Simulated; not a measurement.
Program: an electronic-structure code.

Input file:

```yaml
crystal:
  periodic: [false, false, false]
  atoms:
    - { symbol: B, position_ang: [0.026132, 0.511746, 0.232736] }
    - { symbol: C, position_ang: [0.085854, 0.793012, 1.783814] }
    - { symbol: H, position_ang: [-0.800617, 0.377366, 2.282794] }
    - { symbol: H, position_ang: [0.973116, 0.383056, 2.283287] }
    - { symbol: H, position_ang: [0.057381, 1.873246, 1.982772] }
    - { symbol: "N", position_ang: [1.025302, -0.216064, -0.4237] }
    - { symbol: H, position_ang: [1.013291, -0.40865, -1.415711] }
    - { symbol: H, position_ang: [1.83906, -0.589479, 0.048292] }
    - { symbol: H, position_ang: [-0.885647, 0.912383, -0.439349] }
    - { symbol: H, position_ang: [0.164383, -2.751824, 0.370788] }
    - { symbol: H, position_ang: [0.065843, -3.456794, 0.587178] }
basis:
  gaussian: { orbitals: "6-31G*" }
hamiltonian:
  xc: b3lyp
  dispersion: d4
neb:
  order_check: false
  images: 5
  f_tol: 0.03
  max_iterations: 8
  max_displacement: 0.02
  optimiser: fire
  final_atoms:
    - { symbol: B, position_ang: [-0.08685972, -0.68604931, -0.87411884] }
    - { symbol: C, position_ang: [0.07577355, -0.02590581, 2.64727606] }
    - { symbol: H, position_ang: [-0.78495886, 0.64283111, 2.55788443] }
    - { symbol: H, position_ang: [0.48424241, 0.03799504, 3.66002879] }
    - { symbol: H, position_ang: [0.83857138, 0.26496158, 1.91957233] }
    - { symbol: "N", position_ang: [1.16524828, -0.11951697, -1.10412098] }
    - { symbol: H, position_ang: [2.02604078, -0.64969751, -1.08927173] }
    - { symbol: H, position_ang: [1.30221466, 0.86176681, -1.30515054] }
    - { symbol: H, position_ang: [-1.05651018, 0.0141108, -0.91422878] }
    - { symbol: H, position_ang: [-0.15911858, -1.85912289, -0.64866588] }
    - { symbol: H, position_ang: [-0.24054574, -1.05337484, 2.44369613] }
  initial_path: idpp
  relax_end_points: true
```

Command:

```bash
$ dft run input.yaml --threads 1 --pin off --max-ram 2048MiB --backend cpu --events-out ev --progress --plain --runs-dir out
```

Q: What happens when this is run?

A: The program refused the input.

```
Error: invalid value for `basis.gaussian`: such a run doesn't read neb.relax_end_points; remove what it names
```

Time and hardware: the B3LYP-D4/6-31G* path search behind this (11 atoms in its input) lasted 0.02 s of wall time on one thread of Arm Neoverse V2. The host was shared with other jobs. The program was a development build.
